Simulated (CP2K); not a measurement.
# C3H5ClF2 (SMILES CC(F)(F)CCl) at GFN2-xTB, part 2 of 2

CP2K 2026.2. Earlier steps stand in the parts before.

**3. The doublet anion, same level**

molecule.xyz

```xyz
11

C     -1.132200    -0.278400    -0.519900
C     -0.045800    -0.376700     0.457300
F     -0.514000    -0.024200     1.682200
F      0.362400    -1.684100     0.535100
C      1.219500     0.401800     0.096600
Cl     0.941400     2.177100    -0.059000
H     -1.972100    -0.903200    -0.248000
H     -0.822300    -0.492000    -1.548000
H     -1.582400     0.798900    -0.503100
H      1.657100     0.046700    -0.797200
H      1.953900     0.277100     0.924400
```

gas.inp

```
&GLOBAL
  PROJECT gas
  RUN_TYPE ENERGY_FORCE
  PRINT_LEVEL MEDIUM
&END GLOBAL

&FORCE_EVAL
  METHOD Quickstep
  &DFT
    CHARGE -1
    MULTIPLICITY 2
    SPIN_POLARIZED T
    ! Quickstep
    &QS
      METHOD XTB
      EPS_DEFAULT 1.0E-10
      &XTB
        GFN_TYPE TBLITE
        &TBLITE
          METHOD GFN2
        &END TBLITE
        CHECK_ATOMIC_CHARGES F
      &END XTB
    &END QS
    ! isolated system
    &POISSON
      PERIODIC NONE
      POISSON_SOLVER ANALYTIC
    &END POISSON
    ! self-consistent field
    &SCF
      SCF_GUESS ATOMIC
      EPS_SCF 1.0E-06
      MAX_SCF 150
      ADDED_MOS 4
      &DIAGONALIZATION
        ALGORITHM STANDARD
      &END DIAGONALIZATION
      &MIXING
        METHOD DIRECT_P_MIXING
        ALPHA 0.4
      &END MIXING
    &END SCF
    &PRINT
      &MOMENTS
        PERIODIC F
        REFERENCE COM
        MAX_MOMENT 1
      &END MOMENTS
      &MO ON
        ENERGIES T
        OCCUPATION_NUMBERS T
        NDIGITS 6
        &EACH
          QS_SCF 0
        &END EACH
        ADD_LAST NUMERIC
      &END MO
      &HIRSHFELD OFF
      &END HIRSHFELD
    &END PRINT
  &END DFT
  &SUBSYS
    ! vacuum box
    &CELL
      ABC 11.9 11.9 11.2
      PERIODIC NONE
    &END CELL
    &TOPOLOGY
      COORD_FILE_NAME molecule.xyz
      COORD_FILE_FORMAT XYZ
      &CENTER_COORDINATES
      &END CENTER_COORDINATES
    &END TOPOLOGY
  &END SUBSYS
  &PRINT
    &FORCES ON
    &END FORCES
  &END PRINT
&END FORCE_EVAL
```

Command:

```
$ OMP_NUM_THREADS=1 cp2k.psmp gas.inp > gas.out
```

Output:

```text
CP2K| version string:                                       CP2K version 2026.2
 CP2K| Input file name                                                   gas.inp

 GLOBAL| Basis set file name                                           BASIS_SET
 GLOBAL| Potential file name                                           POTENTIAL
 GLOBAL| Coordinate file name                                       molecule.xyz
 GLOBAL| Method name                                                        CP2K
 GLOBAL| Project name                                                        gas
 GLOBAL| Run type                                                   ENERGY_FORCE
 GLOBAL| FFT library                                                       FFTW3
 GLOBAL| Diagonalization library                                       ScaLAPACK
 GLOBAL| Global print level                                               MEDIUM
 GLOBAL| Total number of message passing processes                             1
 GLOBAL| Number of threads for this process                                    1
 GLOBAL| CPU model name                          AMD EPYC 7R43 64-Core Processor

 CELL| Volume [angstrom^3]:                                          1586.032000
 CELL| Vector a [angstrom]:      11.900     0.000     0.000   |a| =    11.900000
 CELL| Vector b [angstrom]:       0.000    11.900     0.000   |b| =    11.900000
 CELL| Vector c [angstrom]:       0.000     0.000    11.200   |c| =    11.200000
 CELL| Angle (b,c), alpha [degree]:                                    90.000000
 CELL| Angle (a,c), beta  [degree]:                                    90.000000
 CELL| Angle (a,b), gamma [degree]:                                    90.000000
 CELL| Numerically orthorhombic:                                             YES
 CELL| Periodicity                                                          NONE

 GENERATE|  Preliminary Number of Bonds generated:                             0
 GENERATE|  Achieved consistency in connectivity generation.

                  #####   #####        #     #   #     #       #
                 #     # #     #      #    ##### #     #   # #####  ####
                 #     # #           #       #   ###   #       #   #    #
                 #     #  #####     #        #   #  #  #   #   #   ######
                 #   # #       #   #         #   #   # #   #   #   #
                 #    #  #     #  #          #   #  #  # # #   #    #   #
                  #### #  #####  #           #   ###   ##  #   #     ###

                                   GFN2-xTB
                                 Version 0.0

 xTB| Parameter file                                             xTB1_parameters
 xTB| Basis expansion STO-NG                                                   6
 xTB| Basis expansion STO-NG for Hydrogen                                      4
 xTB| Repulsive pair potential accuracy                               0.1000E-09
 xTB| Repulsive enhancement factor                                      0.000000
 xTB| Halogen interaction potential                                            T
 xTB| Halogen interaction potential cutoff radius                         20.000
 xTB| Nonbonded interactions                                                   F
 xTB| vdW potential type:                                              DFTD3(BJ)
 xTB| D3 Dispersion: Parameter                                         dftd3.dat
 xTB| Huckel constants ks kp kd                        1.850     2.250     2.000
 xTB| Huckel constants ksp k2sh                                  2.080     2.850
 xTB| Mataga-Nishimoto exponent                                            2.000
 xTB| Repulsion potential exponent                                         1.500
 xTB| Coordination number scaling kcn(s) kcn(p) kc     0.006    -0.003    -0.005
 xTB| Electronegativity scaling                                           -0.007
 xTB| Halogen potential scaling kxr kx2                          1.300     0.440
 xTB| SCC mixer:                                                       AUTO
 xTB| tblite accuracy:                                                 1.000E+00
 xTB| tblite SCC mixer damping:                                            0.400
 xTB| tblite SCC mixer iterations:                                           250
 xTB| tblite SCC mixer memory:                                               250
 xTB| tblite SCC mixer solver:                                         GVD
 xTB| tblite SCC mixer omega0:                                         1.000E-02
 xTB| tblite SCC mixer min weight:                                     1.000E+00
 xTB| tblite SCC mixer max weight:                                     1.000E+05
 xTB| tblite SCC mixer weight factor:                                  1.000E-02

 ATOMIC KIND INFORMATION

  1. Atomic kind: C                                     Number of atoms:       3

     Orbital Basis Set                                                 C _STO-4G

       Number of orbital shell sets:                                           2
       Number of orbital shells:                                               2
       Number of primitive Cartesian functions:                                8
       Number of Cartesian basis functions:                                    4
       Number of spherical basis functions:                                    4
       Norm type:                                                              3

     AE Potential information for                                         Carbon
       Gaussian exponent of the core charge distribution:               3.373250
       Electronic configuration (s p d ...):                       2   2   0   0

[... 124 lines left out ...]
  Step     Update method      Time    Convergence         Total energy    Change
  ------------------------------------------------------------------------------
     1 TBLite/Diag 0.40E+00    0.0     0.54826749       -22.4569082301 -2.25E+01
     2 TBLite/Diag 0.40E+00    0.0     0.53015955       -22.9662953967 -5.09E-01
     3 TBLite/Diag 0.40E+00    0.0     0.09068107       -23.0668147469 -1.01E-01
     4 TBLite/Diag 0.40E+00    0.0     0.01139215       -23.0691102577 -2.30E-03
     5 TBLite/Diag 0.40E+00    0.0     0.01753863       -23.0707844714 -1.67E-03
     6 TBLite/Diag 0.40E+00    0.0     0.01320881       -23.0714883379 -7.04E-04
     7 TBLite/Diag 0.40E+00    0.0     0.01054376       -23.0717781920 -2.90E-04
     8 TBLite/Diag 0.40E+00    0.0     0.00341942       -23.0718067008 -2.85E-05
     9 TBLite/Diag 0.40E+00    0.0     0.00044304       -23.0718074341 -7.33E-07
    10 TBLite/Diag 0.40E+00    0.0     0.00041134       -23.0718080919 -6.58E-07
    11 TBLite/Diag 0.40E+00    0.0     0.00010772       -23.0718081565 -6.46E-08
    12 TBLite/Diag 0.40E+00    0.0     0.00003964       -23.0718081635 -7.05E-09
    13 TBLite/Diag 0.40E+00    0.0     0.00002429       -23.0718081668 -3.24E-09
    14 TBLite/Diag 0.40E+00    0.0     0.00003337       -23.0718081681 -1.29E-09
    15 TBLite/Diag 0.40E+00    0.0     0.00000436       -23.0718081681 -3.12E-11
    16 TBLite/Diag 0.40E+00    0.0     0.00000267       -23.0718081681 -3.20E-11
    17 TBLite/Diag 0.40E+00    0.0     0.00000030       -23.0718081681 -2.84E-13

  *** SCF run converged in    17 steps ***

  Core Hamiltonian energy:                                    -23.29032687671994
  Repulsive potential energy:                                   0.13396395705789
  Electrostatic energy:                                         0.09703621603449
  Self-consistent dispersion energy:                           -0.00720815749232
  Non-self consistent dispersion energy:                        0.00000517275548
  Correction for halogen bonding:                               0.00000000000000
  Electronic entropic energy:                                  -0.00000141458289
  Fermi energy:                                                 0.03442182406909

  Total energy:                                               -23.07180816811354
  Total energy (extrapolated to T->0):                        -23.07180746082210

 MULLIKEN POPULATION ANALYSIS

 # Atom  Element  Kind  Atomic population (alpha,beta)   Net charge  Spin moment
      1   C          1           2.044228     2.043416    -0.087644     0.000811
      2   C          1           1.834428     1.833387     0.332185     0.001041
      5   C          1           2.282414     1.752657    -0.035071     0.529758
[... 7 lines of this table left out ...]
     11   H          4           0.512441     0.545009    -0.057450    -0.032567
 # Total charge and spin        19.999929    19.000071    -1.000000

 TB_DIPOLE| Dipole type                                             non-periodic
 TB_DIPOLE| Ref. Point [Bohr]      11.75975926      11.46140713      11.08687443
 TB_DIPOLE| Moment [a.u.]          -1.15829077      -1.18534060      -0.25920543
 TB_DIPOLE| Moment [Debye]         -2.94408121      -3.01283499      -0.65883443
 TB_DIPOLE| Derivative [a.u.]       0.00000000       0.00000000       0.00000000

 MO| ALPHA EIGENVALUES AND OCCUPATION NUMBERS
 MO|
 MO|  Index      Eigenvalue [a.u.]        Eigenvalue [eV]             Occupation
 MO|      1              -0.842149             -22.916033               1.000000
 MO|      2              -0.676808             -18.416879               1.000000
 MO|      3              -0.669046             -18.205677               1.000000
[... 30 lines of this table left out ...]
 MO|     34               0.460533              12.531737               0.000000
 MO| Sum:                                                              19.999929
 MO| E(Fermi):            0.034422 a.u.          0.936665 eV

 MO| BETA EIGENVALUES AND OCCUPATION NUMBERS
 MO|
 MO|  Index      Eigenvalue [a.u.]        Eigenvalue [eV]             Occupation
 MO|      1              -0.826728             -22.496407               1.000000
 MO|      2              -0.675980             -18.394358               1.000000
 MO|      3              -0.668391             -18.187834               1.000000
[... 19 lines of this table left out ...]
 MO|     23               0.245495               6.680256               0.000000
 MO| Sum:                                                              19.000071
 MO| E(Fermi):            0.034422 a.u.          0.936665 eV

 ENERGY| Total FORCE_EVAL ( QS ) energy [hartree]            -23.071808168113542

 FORCES| Atomic forces [hartree/bohr]
 FORCES|   Atom     x               y               z               |f|
 FORCES|      1 -4.22848773E-02  4.00838287E-02 -2.49534101E-02   6.33829382E-02
 FORCES|      2  4.61996001E-02  3.95545608E-02 -1.56442702E-02   6.27989611E-02
 FORCES|      3 -1.08792276E-03 -6.82710813E-03  1.26762483E-02   1.44388453E-02
[... 8 lines of this table left out ...]
 FORCES| Sum     6.93889390E-17  7.15573434E-18  1.35308431E-16
 FORCES| Total atomic force                                       1.52231406E-16

 MEMORY| Estimated peak process memory [MiB]                                 189

 -------------------------------------------------------------------------------
 ----                             MULTIGRID INFO                            ----
 -------------------------------------------------------------------------------
 total grid count     :           930              cutoff [a.u.]            1.00

 -------------------------------------------------------------------------------
 -                                                                             -
 -                                T I M I N G                                  -
 -                                                                             -
 -------------------------------------------------------------------------------
 SUBROUTINE                       CALLS  ASD         SELF TIME        TOTAL TIME
                                MAXIMUM       AVERAGE  MAXIMUM  AVERAGE  MAXIMUM
 CP2K                                 1  1.0    0.005    0.005    0.112    0.112
 qs_forces                            1  2.0    0.000    0.000    0.099    0.099
 qs_energies                          1  3.0    0.000    0.000    0.094    0.094
 scf_env_do_scf                       1  4.0    0.000    0.000    0.086    0.086
 scf_env_do_scf_inner_loop           17  5.0    0.007    0.007    0.086    0.086
 qs_scf_new_mos                      17  6.0    0.000    0.000    0.064    0.064
 cp_dbcsr_plus_fm_fm_t               38  7.9    0.000    0.000    0.033    0.033
 calculate_dm_sparse                 36  7.0    0.000    0.000    0.032    0.032
 dbcsr_multiply_generic              38  8.9    0.001    0.001    0.025    0.025
 copy_dbcsr_to_fm                    68  7.4    0.001    0.001    0.015    0.015
 make_m2s                            76  9.9    0.001    0.001    0.014    0.014
 dbcsr_complete_redistribute        143  9.2    0.007    0.007    0.013    0.013
 eigensolver                         35  7.0    0.002    0.002    0.013    0.013
 rebuild_ks_matrix                   18  6.8    0.000    0.000    0.013    0.013
 build_tblite_ks_matrix              18  7.8    0.012    0.012    0.013    0.013
 -------------------------------------------------------------------------------

 -------------------------------------------------------------------------------
```

Wall time 1.2 s (1 thread of AMD EPYC 7R43 (Zen 3), shared host); peak memory 0.18 GiB.

**4. Results**

The summary covers parts 1 to 2.

At GFN2-xTB:

| quantity | value |
| --- | --- |
| singlet C3H5ClF2: total energy | -22.98677 Eh |
| singlet C3H5ClF2: dipole moment (from atomic charges alone) | 2.08 D |
| singlet C3H5ClF2: HOMO energy | -11.80 eV |
| singlet C3H5ClF2: LUMO energy | -5.27 eV |
| singlet C3H5ClF2: HOMO–LUMO gap | 6.53 eV |
| singlet C3H5ClF2: largest force on an atom | 3.382 eV/Å |
| doublet anion: total energy | -23.07181 Eh |
| doublet anion: HOMO energy (highest over α and β) | 0.69 eV |
| doublet anion: LUMO energy (lowest over α and β) | 1.18 eV |
| doublet anion: largest force on an atom | 9.177 eV/Å |
| vertical electron affinity (to the doublet anion) | 2.314 eV |

In words: At fixed nuclei the extra electron is bound by 2.31 eV (223 kJ/mol). The largest force (singlet C3H5ClF2) is 3.38 eV/Å: the shape isn't a stationary point for this species at this level. A minimal valence basis can't be trusted even for the sign of an electron affinity. No empirical shift is applied, and without it xTB methods put this difference several eV too high. The dipole (singlet C3H5ClF2) comes from point charges on the atoms alone, without atomic dipoles, so it is partial. The HOMO (doublet anion) lies at positive energy, 0.69 eV: the electron is unbound at this level or held by a compact basis; values depend on the basis.
